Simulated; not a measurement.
Computed with an electronic-structure code on PBE0-D4/def2-TZVP structures; ΔE is electronic, products minus reactants. CBS: MP2 limit from def2 TZ/QZ plus the TZ coupled-cluster correction, frozen cores. Functionals use def2-TZVPP. HSE06 is defined as in plane-wave codes. One conformer a species, not always the lowest.

`N/C(F)=N/CF` → `FC1(F)NCN1`  (isomerisation)

CCSD(T)/CBS gives +44.0 kJ/mol.

Task: Another level gave +47.6 kJ/mol. Which?
A. PBE-QIDH/def2-TZVPP
B. SCS-MP2/def2-TZVPP
C. HSE06-D4/def2-TZVPP
D. BLYP/def2-TZVPP

Result: B. SCS-MP2/def2-TZVPP 47.6, BLYP 81.2, HSE06-D4 41.8, PBE-QIDH 35.9 kJ/mol.

Largest T1 diagnostic among the species: 0.013.

In def2-TZVPP, CCSD(T) changes the Hartree–Fock value by −12.6 kJ/mol (the triples alone add +1.5 kJ/mol) and MP2 changes it by −10.6 kJ/mol. At CCSD(T), def2-SVP lies −9.7 kJ/mol from the extrapolated value and def2-TZVPP −1.1 kJ/mol. From BLYP to BHLYP (50 % exact exchange), in def2-TZVPP and without D4, ΔE moves by −25.1 kJ/mol.

CCSD(T)/CBS has its own doubt, a few kJ/mol and more with outer-core shells, so smaller differences from it don't rank the levels.

Wall times of runs on species here (10 atoms): PBE0-D4/def2-TZVPP single point (2 runs), 2.5 to 2.6 s each; CCSD(T)/def2-TZVPP single point (2 runs), 3.4 to 3.5 min each. They ran on 4 threads of Arm Neoverse V1 or Arm Neoverse V2. The hosts were shared with other jobs. The program was a development build.
